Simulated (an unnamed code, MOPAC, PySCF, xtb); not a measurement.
Pair of molecules: C2H4 (SMILES C=C) (first 6 atoms) with CH2O (SMILES C=O); geometry from B3LYP-D3(BJ)/def2-TZVP, rigid monomers moved along the line of their centres of mass till C2···C7 is 3.75 Å.
(charge 0, multiplicity 1):
```xyz
10

C     -0.6414    -0.4697     0.3149
C      0.2091     0.5451     0.2464
H     -0.3536    -1.4234     0.7403
H     -1.6558    -0.3890    -0.0569
H     -0.0744     1.4980    -0.1843
H      1.2247     0.4600     0.6134
C     -0.0562     0.1595     3.9677
O      0.8361    -0.5547     4.3324
H      0.1009     1.2310     3.7404
H     -1.0919    -0.2084     3.8399
```

Interaction energies are E(AB) − E(A) − E(B) at the monomers' geometry in the complex; basis-set methods are counterpoise corrected. Rows marked so take none.

Rows in STO-3G carry no dispersion term and start afresh at each structure. The state that PM7 reach isn't checked; PM7 holds dispersion and hydrogen-bond terms.

Codes used: unnamed code (Gaussian orbitals); MOPAC for PM7 (differences of heats of formation); PySCF for STO-3G rows, the dispersion terms; xtb for the GFN methods. Values without a source in brackets are computed.

### Question
One of these levels gives -7.2 kJ/mol for the interaction energy. Which?
(A) GFN1-xTB
(B) PM7
(C) PBE-D4/def2-TZVPPD
(D) HF/STO-3G (no counterpoise)

### Answer
C, PBE-D4/def2-TZVPPD. The others give -4.5 (PM7), -3.1 (GFN1-xTB), -0.4 (HF/STO-3G (no counterpoise))

The unnamed code is a first-principles code.
